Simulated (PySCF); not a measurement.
Gas-phase reaction: 4 CH2Cl → 2 CH3Cl + t-C2H2Cl2

Energies from PySCF, thermal terms from the rigid-rotor harmonic-oscillator model, ideal gas at 1 bar. † marks an energy on the PBE0/def2-TZVP geometry and frequencies; other levels use their own. MP2 freezes the core. 6-31G* has spherical d functions here. Open shells (unrestricted): CH2Cl (multiplicity 2); the rest are closed-shell singlets. B3LYP is the form with VWN-RPA correlation. CH2Cl: computed as isolated molecules; such fragments, hydroxides, amides, oligomers or adducts are transient or little studied in the gas. MP2 isn't extrapolated to the basis-set limit. Warning, point group unlike the PBE0 one: CH2Cl (B3LYP/6-31G*, HF/6-31G*).

B3LYP/6-31G* gives ΔH°(298 K) = -598 kJ.

### Question
What do MP2/def2-SVP†, HF/6-31G*, PBE/def2-TZVP† give?

### Answer
MP2/def2-SVP†: -642 kJ; HF/6-31G*: -411 kJ; PBE/def2-TZVP†: -588 kJ. For scale, ΔH°(298 K) is -598 kJ at this level, -617 kJ at ωB97M-V/def2-TZVP†, and runs from -780 to -403 kJ over the 20 levels computed († marks an energy on the PBE0/def2-TZVP geometry).
